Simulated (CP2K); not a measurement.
# CH3NO (formaldoxime): PBE/def2-TZVP

Aim: the energy change on altering one bond length of CH3NO (formaldoxime) at PBE/def2-TZVP, from 2 runs. 

Program for the calculation: CP2K 2026.2.

1 further run of the same task is left out (set aside as unsound or not needed).

### 1 The system as given

The species is CH3NO (6 atoms), meant as a singlet with charge 0. SMILES: `C=NO`. The shape is that of a PBE0-D4/def2-TZVP optimisation. This is one conformer, not always the lowest.

Bond lengths: C1–N2 1.263 Å, N2–O3 1.378 Å, C1–H4 1.083 Å, C1–H5 1.089 Å, O3–H6 0.961 Å. Angles: C1–N2–O3 112.0°, N2–C1–H4 116.5°, N2–C1–H5 122.7°, N2–O3–H6 103.2°, H4–C1–H5 120.7°.

### 2 A single-point energy at PBE/def2-TZVP

The input, molecule.xyz:

```xyz
6

C     -0.641460     0.275060    -0.529500
N     -0.060370    -0.588400     0.185960
O      1.092090    -0.094130     0.757850
H     -1.557810    -0.036720    -1.015390
H     -0.256650     1.285210    -0.662960
H      1.424190    -0.841030     1.264030
```

The input, molecule.inp:

```
&GLOBAL
    PROJECT molecule
    RUN_TYPE ENERGY
    PRINT_LEVEL MEDIUM
&END GLOBAL
&FORCE_EVAL
    METHOD Quickstep
    &DFT
        BASIS_SET_FILE_NAME ./def2_tzvp.basis
        POTENTIAL_FILE_NAME POTENTIAL
        &QS
            METHOD GAPW
            EPS_DEFAULT 1.0E-10
        &END QS
        &MGRID
            CUTOFF 280
            REL_CUTOFF 50
            NGRIDS 4
        &END MGRID
        &POISSON
            PERIODIC NONE
            POISSON_SOLVER MULTIPOLE
        &END POISSON
        &SCF
            SCF_GUESS ATOMIC
            EPS_SCF 1.0E-07
            MAX_SCF 100
            ADDED_MOS 5
            &DIAGONALIZATION
                ALGORITHM STANDARD
            &END DIAGONALIZATION
            &MIXING
                METHOD DIRECT_P_MIXING
                ALPHA 0.4
            &END MIXING
        &END SCF
        &XC
            &XC_FUNCTIONAL
                &GGA_X_PBE
                &END GGA_X_PBE
                &GGA_C_PBE
                &END GGA_C_PBE
            &END XC_FUNCTIONAL
        &END XC
        &PRINT
            &MOMENTS
                PERIODIC F
                REFERENCE COM
                MAX_MOMENT 1
            &END MOMENTS
            &MO ON
                ENERGIES T
                OCCUPATION_NUMBERS T
                NDIGITS 6
                &EACH
                    QS_SCF 0
                &END EACH
                ADD_LAST NUMERIC
            &END MO
            &LOWDIN ON
            &END LOWDIN
            &HIRSHFELD OFF
            &END HIRSHFELD
        &END PRINT
    &END DFT
    &SUBSYS
        &CELL
            ABC 10 9.1 9.3
            PERIODIC NONE
        &END CELL
        &TOPOLOGY
            COORD_FILE_NAME molecule.xyz
            COORD_FILE_FORMAT XYZ
            &CENTER_COORDINATES
            &END CENTER_COORDINATES
        &END TOPOLOGY
        &KIND C
            BASIS_SET def2-TZVP
            POTENTIAL ALL
            LEBEDEV_GRID 194
            RADIAL_GRID 100
        &END KIND
        &KIND N
            BASIS_SET def2-TZVP
            POTENTIAL ALL
            LEBEDEV_GRID 194
            RADIAL_GRID 100
        &END KIND
        &KIND O
            BASIS_SET def2-TZVP
            POTENTIAL ALL
            LEBEDEV_GRID 194
            RADIAL_GRID 100
        &END KIND
        &KIND H
            BASIS_SET def2-TZVP
            POTENTIAL ALL
            LEBEDEV_GRID 194
            RADIAL_GRID 100
        &END KIND
    &END SUBSYS
&END FORCE_EVAL
```

The run is started by

```sh
$ OMP_NUM_THREADS=1 cp2k.psmp -i molecule.inp -o molecule.out
```

What it wrote:

```text
CP2K| version string:                                       CP2K version 2026.2
[...]
 GLOBAL| Method name                                                        CP2K
[...]
 GLOBAL| Run type                                                         ENERGY
[...]
 DFT| Spin restricted Kohn-Sham (RKS) calculation                            RKS
 DFT| Multiplicity                                                             1
[...]
 DFT| Charge                                                                   0
[...]
 FUNCTIONAL| GGA_X_PBE:
[...]
 FUNCTIONAL| GGA_C_PBE:
[...]
 QS| Method:                                                                GAPW
[...]
 QS| Density cutoff [a.u.]:                                                140.0
[...]
 QS| Relative density cutoff [a.u.]:                                        25.0
[...]
                             - Atoms:                                          6
[...]
                             - Spherical basis functions:                    111
[...]
 Number of electrons:                                                         24
[...]
     1 P_Mix/Diag. 0.40E+00    0.9     0.27455746      -170.1174435690 -1.70E+02
[...]
    18 DIIS/Diag.  0.11E-06    1.0     0.00000003      -169.6957974685 -8.81E-13
  *** SCF run converged in    18 steps ***
[...]
  Overlap energy of the core charge distribution:               0.00000443267075
  Self energy of the core charge distribution:               -154.05386546671252
  Core Hamiltonian energy:                                    -19.55324731211136
  Hartree energy:                                              47.84065010514171
  Exchange-correlation energy:                                 -8.41406089792783
[...]
                     Mulliken Population Analysis
 #  Atom  Element  Kind  Atomic population                           Net charge
       1     C        1          6.195222                             -0.195222
       2     N        2          7.071517                             -0.071517
       3     O        3          8.289501                             -0.289501
       4     H        4          0.864083                              0.135917
       5     H        4          0.895778                              0.104222
       6     H        4          0.683899                              0.316101
 # Total charge                             24.000000                 -0.000000
[...]
  Dipole moment [Debye]
    X=  0.7113458E-01 Y=  0.9966286E-01 Z=  0.1213864E-01  Total=      0.1230454
 ENERGY| Total FORCE_EVAL ( QS ) energy [hartree]           -169.695797468478588
[...]
```

Run time: 18 s. Hardware: 1 thread of Arm Neoverse V1, shared host; peak memory 0.52 GiB.

### 3 The distorted shape

The input, run.inp:

```
&GLOBAL
   PROJECT_NAME run
   RUN_TYPE ENERGY
   PRINT_LEVEL MEDIUM
&END

&FORCE_EVAL
   METHOD Quickstep
   &DFT
      BASIS_SET_FILE_NAME ./def2_tzvp.basis
      POTENTIAL_FILE_NAME POTENTIAL
      &QS
         METHOD GAPW
         EPS_DEFAULT 1.0E-10
      &END
      &MGRID
         CUTOFF 280
         REL_CUTOFF 50
         NGRIDS 4
      &END
      &POISSON
         PERIODIC NONE
         POISSON_SOLVER MULTIPOLE
      &END
      &SCF
         SCF_GUESS ATOMIC
         EPS_SCF 1.0E-07
         MAX_SCF 150
         ADDED_MOS 5
         &DIAGONALIZATION
            ALGORITHM STANDARD
         &END
         &MIXING
            METHOD BROYDEN_MIXING
            ALPHA 0.4
            NBUFFER 4
         &END
      &END
      &XC
         &XC_FUNCTIONAL
            &GGA_X_PBE
            &END
            &GGA_C_PBE
            &END
         &END
      &END
      &PRINT
         &MOMENTS
            PERIODIC F
            REFERENCE COM
            MAX_MOMENT 1
         &END
         &MO ON
            ENERGIES T
            OCCUPATION_NUMBERS T
            NDIGITS 6
            &EACH
               QS_SCF 0
            &END
            ADD_LAST NUMERIC
         &END
         &LOWDIN ON
         &END
         &HIRSHFELD OFF
         &END
      &END
   &END
   &SUBSYS
      &CELL
         ABC 10.4 9.1 9.5
         PERIODIC NONE
      &END
      &COORD
         C     -0.183261     0.430958    -0.286543
         N      0.397829    -0.432502     0.428917
         O      1.550289     0.061768     1.000807
         H     -1.557810    -0.036720    -1.015390
         H      0.201549     1.441108    -0.420003
         H      1.882389    -0.685132     1.506987
      &END
      &TOPOLOGY
         &CENTER_COORDINATES
         &END
      &END
      &KIND C
         BASIS_SET def2-TZVP
         POTENTIAL ALL
         LEBEDEV_GRID 194
         RADIAL_GRID 100
      &END
      &KIND N
         BASIS_SET def2-TZVP
         POTENTIAL ALL
         LEBEDEV_GRID 194
         RADIAL_GRID 100
      &END
      &KIND O
         BASIS_SET def2-TZVP
         POTENTIAL ALL
         LEBEDEV_GRID 194
         RADIAL_GRID 100
      &END
      &KIND H
         BASIS_SET def2-TZVP
         POTENTIAL ALL
         LEBEDEV_GRID 194
         RADIAL_GRID 100
      &END
   &END
&END
```

The run is started by

```sh
$ OMP_NUM_THREADS=1 cp2k.psmp -i run.inp -o run.out
```

What it wrote:

```text
CP2K| version string:                                       CP2K version 2026.2
[...]
 GLOBAL| Method name                                                        CP2K
[...]
 GLOBAL| Run type                                                         ENERGY
[...]
 DFT| Spin restricted Kohn-Sham (RKS) calculation                            RKS
 DFT| Multiplicity                                                             1
[...]
 DFT| Charge                                                                   0
[...]
 FUNCTIONAL| GGA_X_PBE:
[...]
 FUNCTIONAL| GGA_C_PBE:
[...]
 QS| Method:                                                                GAPW
[...]
 QS| Density cutoff [a.u.]:                                                140.0
[...]
 QS| Relative density cutoff [a.u.]:                                        25.0
[...]
                             - Atoms:                                          6
[...]
                             - Spherical basis functions:                    111
[...]
 Number of electrons:                                                         24
[...]
     1 NoMix/Diag. 0.40E+00    1.0     0.25314714      -169.9906176264 -1.70E+02
[...]
    45 Broy./Diag. 0.40E+00    1.0     0.00000007      -169.6223240354 -1.39E-06
  *** SCF run converged in    45 steps ***
[...]
  Overlap energy of the core charge distribution:               0.00000338278233
  Self energy of the core charge distribution:               -154.05386546671252
  Core Hamiltonian energy:                                    -19.86171377208175
  Hartree energy:                                              48.12020443110521
  Exchange-correlation energy:                                 -8.28548410272598
[...]
                     Mulliken Population Analysis
 #  Atom  Element  Kind  Atomic population                           Net charge
       1     C        1          6.198574                             -0.198574
       2     N        2          7.058041                             -0.058041
       3     O        3          8.288321                             -0.288321
       4     H        4          0.898780                              0.101220
       5     H        4          0.875406                              0.124594
       6     H        4          0.680878                              0.319122
 # Total charge                             24.000000                 -0.000000
[...]
  Dipole moment [Debye]
    X=  0.3667895E+00 Y=  0.1216623E+00 Z=  0.2006622E+00  Total=      0.4354326
 ENERGY| Total FORCE_EVAL ( QS ) energy [hartree]           -169.622324035362340
[...]
```

Run time: 47 s. Hardware: 1 thread of Arm Neoverse V1, shared host; peak memory 0.71 GiB.

### 4 Results

Level: PBE/def2-TZVP.

```
                                                         quantity          value
                                        first shape: total energy  -169.69580 Eh
                                       first shape: dipole moment         0.12 D
                                         first shape: HOMO energy       -6.41 eV
                                         first shape: LUMO energy       -1.30 eV
                                       first shape: HOMO–LUMO gap        5.11 eV
                                    distorted shape: total energy  -169.62232 Eh
                                   distorted shape: dipole moment         0.44 D
                                     distorted shape: HOMO energy       -6.51 eV
                                     distorted shape: LUMO energy       -1.77 eV
                                   distorted shape: HOMO–LUMO gap        4.74 eV
energy change with the C1–H4 bond stretched from 1.083 to 1.625 Å       1.999 eV
```

In words: With the C1–H4 bond stretched from 1.083 to 1.625 Å the energy rises by 2.00 eV (46 kcal/mol). The first shape isn't relaxed at this level, so the change isn't measured from a minimum.
